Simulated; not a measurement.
Reaction: CH3F (fluoromethane, SMILES CF) → CH3 (SMILES [CH3], doublet) + F (doublet) (the C-F bond breaks)
Each species at its own B3LYP-D3(BJ)/def2-TZVP minimum.

Property: bond dissociation energy (enthalpy at 298 K, B3LYP-D3(BJ) rigid-rotor harmonic-oscillator terms), in kcal/mol. Radicals and triplets start from unrestricted determinants; spin-orbit coupling is neglected. CBS(X,Y): correlation extrapolated as X^-3, Hartree-Fock from the larger set (Q,5: extrapolated as (X+1)exp(-9√X)). A bracket is a step between two methods taken in the basis named. The functionals are non-relativistic, so their misses hold any scalar relativity. '+ core + X2C': CCSD(T) terms for core correlation (cc-pwCVTZ) and scalar relativity (cc-pVTZ-DK).

From measured enthalpies of formation at 298 K: 110.5 kcal/mol (Active Thermochemical Tables 1.112 (ions: stationary electron), as tabulated in the package chemicals). The calculations leave out spin-orbit terms.

Q: What does PBE/def2-TZVPD give here, and how do the other levels compare?

A: PBE gives 114.9 kcal/mol, 4.4 kcal/mol above it. Errors of the others: r2SCAN/def2-TZVPD -4.4; B3LYP/def2-TZVPD -2.7; CCSD(T)/CBS(cc-pVQZ,cc-pV5Z) + core + X2C 0.3; CCSD(T)/CBS(cc-pVQZ,cc-pV5Z) + [CCSDT(Q) - CCSD(T)]/cc-pVTZ + [CCSDTQ - CCSDT(Q)]/cc-pVDZ + core + X2C 0.3 kcal/mol. Nearer than PBE: B3LYP/def2-TZVPD, CCSD(T)/CBS(cc-pVQZ,cc-pV5Z) + core + X2C, CCSD(T)/CBS(cc-pVQZ,cc-pV5Z) + [CCSDT(Q) - CCSD(T)]/cc-pVTZ + [CCSDTQ - CCSDT(Q)]/cc-pVDZ + core + X2C.
